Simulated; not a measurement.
Program: an electronic-structure code. Geometries: PBE0-D4/def2-TZVP. ΔE: electronic, gas phase. CCSD(T)/CBS is the MP2 limit (def2-TZVPP, def2-QZVPP) plus CCSD(T) − MP2 in def2-TZVPP, frozen cores. This one scheme is used for every species, atoms too. Functionals use def2-TZVPP. No spin–orbit coupling; open shells (•) take unrestricted orbitals. Spin–orbit coupling would lower the free atoms: a little for C, F. One conformer a species, not always the lowest.

`NC#CF` → 2 C• + F• + 2 H• + N•  (atomization)

Question: What is ΔE at CCSD(T)/CBS? (Estimate.)

Answer: the program gave: +2349.1 kJ/mol.

Question: What do these levels give: LDA (SPW92), BLYP-D4, CAM-B3LYP-D4, ωB97X-V, PBE-QIDH, revPBE, BHLYP, LC-ωPBE, MP2/def2-SVP, HF/def2-TZVPP, CCSD(T)/def2-TZVPP, MP2/def2-QZVPP? (Estimate.)

Answer: the program gave: LDA (SPW92) 2861.7, BLYP-D4 2410.6, CAM-B3LYP-D4 2382.5, ωB97X-V 2363.7, PBE-QIDH 2341.5, revPBE 2376.7, BHLYP 2223.6, LC-ωPBE 2379.8, MP2/def2-SVP 2287.9, HF/def2-TZVPP 1500.5, CCSD(T)/def2-TZVPP 2266.5, MP2/def2-QZVPP 2409.6 kJ/mol.

Largest T1 diagnostic among the species: 0.013.

From r2SCAN to r2SCAN0 (25 % exact exchange), in def2-TZVPP and without D4, ΔE moves by −75.0 kJ/mol: exact exchange takes away binding that semilocal exchange gives to molecules. In def2-TZVPP, CCSD(T) changes the Hartree–Fock value by +766.0 kJ/mol (the triples alone add +58.4 kJ/mol) and MP2 changes it by +860.1 kJ/mol; breaking electron pairs costs correlation energy, which Hartree–Fock lacks.

For atomizations the MP2-based limit and the directly extrapolated one differ by several kJ/mol either way, and by 10 to 25 for some Ge, Se and Sn compounds, so smaller differences from it don't rank the levels.

Wall-clock times of runs on species here (6 atoms): BLYP-D4/def2-TZVPP single point, 0.65 s; LC-wPBE/def2-TZVPP single point, 0.9 s; PBE0-D4/def2-TZVPP single point, 1.1 s; wB97X-V/def2-TZVPP single point, 2.7 s; CCSD(T)/def2-TZVPP single point, 8 s; PBE0-D4/def2-TZVP vibrational analysis, 45 s. They ran on 2 threads of Intel Xeon 6975P-C. The hosts were shared, and the program was a development build.
